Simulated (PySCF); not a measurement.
Molecule: `COCC(F)F`, C3H6F2O.

Bonds (- single, = double, # triple, : aromatic): C1-O2, O2-C3, C3-C4, C4-F5, C4-F6. C1 carries H7, H8, H9; C3 carries H10, H11; C4 carries H12.

Frames of a GFN2-xTB Langevin trajectory at 400 K; GIAO PBE0/pcSseg-1 shieldings in PySCF 2.14, gas phase, non-relativistic; equivalent atoms averaged within each frame.

References, each an isolated molecule treated in the same way: $^{13}$C (σref 186.93), $^{1}$H (σref 31.72) vs TMS; $^{17}$O (σref 336.08) against H2O; $^{19}$F (σref 170.95) vs CFCl3. The references are static minima.

**Question.** How do the shifts (ppm) fluctuate along the trajectory?

**Answer.** 
| time (fs) | C4 | C3 | C1 | O2 | F5/F6 | H12 | H10/H11 | H7/H8/H9 |
| --- | --- | --- | --- | --- | --- | --- | --- | --- |
| 250 | 125.2 | 72.8 | 61.0 | -8.8 | -133.4 | 5.75 | 4.09 | 3.54 |
| 425 | 127.1 | 84.2 | 66.0 | 27.3 | -127.7 | 6.29 | 4.61 | 4.13 |
| 625 | 126.8 | 94.8 | 67.3 | 32.5 | -136.0 | 6.04 | 3.48 | 3.75 |
| 800 | 118.9 | 85.7 | 64.2 | 24.7 | -141.8 | 6.65 | 4.65 | 3.40 |
| 1000 | 121.9 | 78.3 | 63.6 | 19.0 | -144.6 | 6.59 | 3.47 | 4.21 |
| mean of frames | 124.0 | 83.2 | 64.4 | 18.9 | -136.7 | 6.26 | 4.06 | 3.81 |
| standard deviation | 3.5 | 8.3 | 2.4 | 16.2 | 6.7 | 0.38 | 0.58 | 0.35 |

5 frames give an uncertainty of the mean of about the standard deviation over 2.2 at best, since frames this close in time may not be independent; classical motion lacks zero-point vibration, and the reference would need the same averaging.

Cost: 5 timed runs behind this (PBE0/pcSseg-1 NMR shielding; inputs of 12 atoms) needed 15 to 20 s of wall time each (median 15 s), on one thread of Arm Neoverse N1. The hosts were shared with other jobs, which can slow a run.
